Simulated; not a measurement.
Input file for the program: R-MP2/aug-cc-pVDZ on C3H8 (SMILES CCC) with ghost functions, monomers drawn apart or pushed together.

Input:
```yaml
crystal:
  periodic: [false, false, false]
  atoms:
    - {symbol: C, position_ang: [-0.30045199, -1.25894857, 4.26083017]}
    - {symbol: C, position_ang: [-0.02165024, 0.10626764, 4.88430115]}
    - {symbol: C, position_ang: [0.33881300, 1.16808119, 3.84849414]}
    - {symbol: H, position_ang: [-0.53234818, -2.00996253, 5.01786386]}
    - {symbol: H, position_ang: [-1.15195257, -1.21195923, 3.57681688]}
    - {symbol: H, position_ang: [0.56903339, -1.62050452, 3.70255729]}
    - {symbol: H, position_ang: [0.79065332, 0.01504159, 5.61108982]}
    - {symbol: H, position_ang: [-0.90063212, 0.43141631, 5.44801065]}
    - {symbol: H, position_ang: [0.52024883, 2.13777894, 4.31518813]}
    - {symbol: H, position_ang: [1.24582092, 0.89090958, 3.30385079]}
    - {symbol: H, position_ang: [-0.46284882, 1.29307239, 3.11698806]}
basis:
  gaussian:
    orbitals: aug-cc-pVDZ
    ghost_atoms:
      - {symbol: C, position_ang: [0.48432757, 0.24327887, -0.27983338]}
      - {symbol: O, position_ang: [-0.51380241, -0.51807701, 0.38321416]}
      - {symbol: H, position_ang: [0.75164376, 1.14700212, 0.27856529]}
      - {symbol: H, position_ang: [0.06813634, 0.54281199, -1.24073835]}
      - {symbol: H, position_ang: [1.39336548, -0.34016136, -0.46387932]}
      - {symbol: H, position_ang: [-0.17449668, -0.79623419, 1.23979806]}
magnetization: {spin_polarized: false}
correlation: {method: mp2, electrons: outside_noble_gas}
scf: {lower_state_search: off}
```

The head of its log:

```
WARN dft: RAYON_NUM_THREADS=2 ignored (pool sized by the plan → 2); use --threads N
Functional definition: HF
these checks for a lower state are left out or cut short: stability, starts, cluster_reference, orbital_swaps, neighbouring_geometries, increment
integrals: 0.47 GiB planned
1972 factors; integrals over basis functions are off by at most 9.8e-4 eV
mean field: 0.75 GiB planned
mean field evaluation 1: about -3214.9395 eV, gradient 3.6e1 eV
mean field evaluation 2: about -3214.9395 eV, gradient 3.6e1 eV
mean field evaluation 4: about -3218.4286 eV, gradient 3.0e0 eV
mean field evaluation 8: about -3218.4665 eV, gradient 1.5e-1 eV
mean field -3218.46664447 eV, -118.2764676291 hartree, gradient 1.2e-6 eV, S^2 0.000000; 0 other end points of the search recorded, 0 dependent functions left out
3 core orbitals not correlated
reference -3218.46664447 eV, -118.2764676291 hartree; 10, 10 occupied and 210, 210 virtual orbitals, 1972 factors
```

Problem. What total energy does the run end on?

Solution. -118.7387 hartree.
